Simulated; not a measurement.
**Elastic constant C12 of body-centred tetragonal In at several levels of theory**

No measured elastic constant is used here; the LDA run takes the measured cell.

Problem. Put these levels in order of the elastic constant C12 that they give for body-centred tetragonal In, smallest first: LDA (unnamed code at the measured cell), PBE, r²SCAN.

Solution. PBE (24.1 GPa), LDA (25.4 GPa), r²SCAN (29.2 GPa)

Unless a cell is named, each level is at its own relaxed cell (PBE 27.47, r²SCAN 26.26 Å³/atom).

Values are at the level's own equilibrium cell; LDA at the measured cell. Cutoffs differ between the levels; the k mesh is 28×28×28 for all. The program's density-functional and Hartree–Fock values are scalar-relativistic unless marked +SOC, with PAW data made under PBE.
